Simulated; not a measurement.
Relaxing Ta₃Ru

Theory: DFT PBE, scalar-relativistic, plane waves, PAW. Cutoff 420 eV, Γ-centred k mesh, Gaussian smearing, no spin polarisation in the final step.

A relaxed cell is given with its space group left out.

```
CELL_PARAMETERS angstrom
4.84268 0.00000 0.00000
0.00000 5.37714 0.00000
0.00000 0.00000 5.32256
ATOMIC_POSITIONS crystal
Ta 0.00000 0.24735 0.13891
Ta 0.00000 0.75265 0.13891
Ta 0.50000 0.74735 0.86109
Ta 0.50000 0.25265 0.86109
Ta 0.50000 0.00000 0.38124
Ta 0.00000 0.50000 0.61876
Ru 0.00000 0.00000 0.65434
Ru 0.50000 0.50000 0.34566
```

Energies over the elements count from the elements' standard structures at the same level, with no empirical corrections.

Q: What space group does it have?

A: Pmmn (No. 59). Conventional cell: a = 4.843 Å, b = 5.377 Å, c = 5.323 Å. Ta on Wyckoff site e (4 atoms of the primitive cell) has 8 Ta at 2.66–3.08 Å and 4 Ru at 2.90–3.05 Å; Ta on Wyckoff site b (2 atoms of the primitive cell) is coordinated by 4 Ru at 2.70–2.82 Å and 8 Ta at 2.89–3.08 Å; around Ru lie 12 Ta at 2.70–3.05 Å.

Q: What is its formation energy per atom?

A: 0.02 eV/atom.

Q: Is it a metal?

A: Yes, bands cross the Fermi level on the 8×8×8 mesh.

The final run used a 8×8×8 mesh on its 8-atom cell and 0.10 eV smearing. For metals, differences of a few meV/atom aren't resolved. Spin–orbit coupling is left out. The cell came from a trial start, so Ta₃Ru may not exist in this structure.

Cost: 3 runs of about 25 core-minutes in all, on Intel Xeon Processor @ 2.50GHz (Skylake/Cascade Lake) (shared hosts).